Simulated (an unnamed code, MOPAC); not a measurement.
System: C3H9BS (charge 0, singlet). SMILES: CSB(C)C
Geometry: optimised at B3LYP-D3(BJ)/def2-TZVP (unnamed code).

AM1 beside other levels, property by property. Terms: open shells spin-unrestricted; 6-31G* and kin with 6d, 5d where marked; LANL2DZ with its own core potentials from Na on; no dispersion term unless named; spin-orbit terms left out; valence correlation only; non-relativistic. CBS marks a two-point X^-3 extrapolation of the correlation energy; Hartree-Fock from the larger set. Ab initio and DFT rows: single points at B3LYP-D3(BJ) geometries (unnamed code), with unscaled harmonic terms from B3LYP/6-31G* (unnamed code) at its own minima, enthalpies of formation by atomisation with measured atoms. Semi-empirical rows: MOPAC heats of formation at their own minima for 298 K.

Coupled cluster (unnamed code) is a level with limits of its own, used here on species with T1 under 0.025 (0.045 for open shells) and stable references: CCSD(T)/CBS(cc-pV(T+d)Z,cc-pV(Q+d)Z).

| property | AM1 (MOPAC) | B3LYP/LANL2DZ (unnamed code) | MP2/6-31G* (unnamed code) | B3LYP-D3(BJ)/def2-TZVPD (unnamed code + dftd3) | to compare with |
|---|---|---|---|---|---|
| C-H bond dissociation enthalpy at 298 K, to [CH2]B(C)SC + H atom (kcal/mol) | 89.2 | 93.2 | 88.1 | 92.8 | 96.1 coupled cluster |
| C-S bond dissociation enthalpy at 298 K, to CB(C)[S] + [CH3] (CH3) (kcal/mol) | 65.1 | 54.6 | 69.0 | 66.4 | 71.5 coupled cluster |
| enthalpy of formation at 298 K (kcal/mol) | -35.3 | 10.3 | 63.1 | -38.1 | -32.9 coupled cluster |

As the rows show:
- C-H bond dissociation enthalpy at 298 K, to [CH2]B(C)SC + H atom: AM1 lies 6.9 kcal/mol below coupled cluster.
- C-S bond dissociation enthalpy at 298 K, to CB(C)[S] + [CH3] (CH3): AM1 lies 6.4 kcal/mol below coupled cluster.
- enthalpy of formation at 298 K: AM1 lies 2.4 kcal/mol below coupled cluster.

The properties are those with a value to compare with, at most eight drawn at random. No case is left out for the size of its miss. Left out are saddle points of the reference geometry, anions that the best level run finds unbound, excited spin states, species near biochemistry, 298 K rows of species without real B3LYP wavenumbers, cases with under five habitual levels, runs that failed or that the program found above a lower state of the same kind, table entries that another table contradicts, and a share of species set aside by lot.
